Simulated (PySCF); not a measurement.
Identify the compound

The spectra below were simulated for a compound C5H7N.

¹H NMR (300 MHz, computed): δ 6.68 (m, 2H), 6.40 (m, 2H), 3.63 (s, 3H).

¹³C{¹H} NMR (computed): δ 125.8 (CH), 115.6 (CH), 38.1 (CH3).

[PySCF 2.14: structure optimised with PBE0-D3(BJ)/def2-TZVP; shielding tensors at B97-2/pcSseg-2 (GIAO); one averaged value for each set of equivalent atoms; a single conformation; non-relativistic Hamiltonian; isolated molecule]

δ = σ(ref) − σ, references computed at the same level: ¹H (σref 31.64) and ¹³C (σref 185.38) against TMS.

Question: What is the structure?

Answer: 
- Rings plus π bonds: 3 (1 ring in the answer).
- 3 carbon signals for 5 carbons: some carbons are equivalent by symmetry or fast rotation.
- Carbon types of the structure: 4 × CH, 1 × CH3, which accounts for all hydrogens.
- δC 125.8: aromatic CH next to a ring nitrogen.
- δC 115.6: aromatic CH.
- δC 38.1: methyl carbon bonded to N; the inductive effect lowers its shielding.
- δH 6.68: hydrogen on an aromatic CH next to a ring nitrogen; it sits in the deshielding region of the aromatic ring current.
- δH 6.40: hydrogen on an aromatic CH; it sits in the deshielding region of the aromatic ring current.
- δH 3.63: hydrogen on a methyl carbon bonded to N; its carbon carries N, which withdraws density.

Structure: `C1=CN(C)C=C1`.

The data come from this structure; uniqueness wasn't tested.

Shifts are as computed. Against solution values, carbons near 30 ppm lie about +3 ppm off and those near 130 ppm about +7 ppm. Of 1211 compounds with measured shifts, 218 miss one by over three times the rms of a fit or turn the order of signals round; such compounds aren't used in these exercises. Multiplicities follow the n + 1 count of equivalent neighbours, as no J values were calculated; m marks all less simple cases, F and P coupling included.

Run time: the B97-2/pcSseg-2 NMR shielding run behind this (13 atoms in its input) needed 29 s on one thread of Arm Neoverse V2, with a peak memory of 1.3 GiB. The host was shared, so the time is rough.
